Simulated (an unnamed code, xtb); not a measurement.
**Two isomers of C4H4O2**

Structure X is `O=C1CCC1=O`, a singlet and structure Y is `C=C1CC(=O)O1`, a singlet. Both are isolated molecules in the gas phase, relaxed with B3LYP/def2-SVP.

Estimate which is lower in electronic energy at CCSD(T)/def2-SVP + ΔMP2/def2-TZVPP, and by roughly how much.

The CCSD(T)/def2-SVP + ΔMP2/def2-TZVPP calculation puts structure Y lower, by 5.8 kcal/mol.

How the difference moves with the method:

```
                             level        geometry  E(Y) − E(X) (kcal/mol)  departure from the last row (kcal/mol)  job, with rough time for the two
                          GFN2-xTB        GFN2-xTB                     −10.0                                    −4.2                      optimisation
                         HF/STO-3G        GFN2-xTB                      +3.5                                    +9.3              single point, 0.64 s
                r2SCAN-D4/def2-SVP        GFN2-xTB                      −6.2                                    −0.4               single point, 4.4 s
                    B3LYP/def2-SVP  B3LYP/def2-SVP                      −5.4                                    +0.4                optimisation, 46 s
                       HF/def2-SVP  B3LYP/def2-SVP                      −4.7                                    +1.1           part of the CCSD(T) run
                      MP2/def2-SVP  B3LYP/def2-SVP                      −2.7                                    +3.0           part of the CCSD(T) run
                  CCSD(T)/def2-SVP  B3LYP/def2-SVP                      −3.3                                    +2.5                      single point
CCSD(T)/def2-SVP + ΔMP2/def2-TZVPP  B3LYP/def2-SVP                      −5.8                                                        single point, 39 s
```

As drawn, Y has 1 C=C, 2 C–O in place of 1 C=O, 2 C–C.

HF/STO-3G puts the two in the other order. The largest departure from CCSD(T)/def2-SVP + ΔMP2/def2-TZVPP is that of HF/STO-3G, 9.3 kcal/mol. The last row adds to CCSD(T) the change of the MP2 difference between the two basis sets, here −2.5 kcal/mol.

With harmonic frequencies from B3LYP/def2-SVP (ideal gas, rigid rotor, one conformer each, 298.15 K, 1 atm): on the last row, ΔE + ΔZPE = −5.2, ΔH = −5.4, ΔG = −5.2 kcal/mol.

The correlated steps freeze 6 core orbitals. Run with the unnamed code, xtb 6.7.1; the last row on 2 threads of Intel(R) Xeon(R) Processor @ 2.70GHz on a shared host.
